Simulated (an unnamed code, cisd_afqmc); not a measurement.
Species: O, charge 0, triplet.

Total energies in cc-pVTZ, 6 correlated electrons, 1 frozen orbitals. Open shells are spin-unrestricted; no spin-orbit coupling. Cores are frozen in correlated methods. No relativity. AFQMC is phaseless with a CISD trial state; ± is one standard error, without the phaseless bias. Outlying blocks are dropped, and bars are widened where a walk drifts. Over all cases where full CI ran beside it in this data, AFQMC minus full CI had a median of +0.1 mEh and passed +0.4 mEh in a tenth of the cases.

```tsv
method	program	energy (Eh)	minus AFQMC/CISD (mEh)
HF	unnamed code	-74.81176	162.3 ± 0.1
MP2	unnamed code	-74.95490	19.2 ± 0.1
CCSD	unnamed code	-74.97105	3.0 ± 0.1
CCSD(T)	unnamed code	-74.97396	0.1 ± 0.1
AFQMC/CISD	cisd_afqmc	-74.9741 ± 0.0001	0.0
```

The unnamed code is an electronic-structure program.
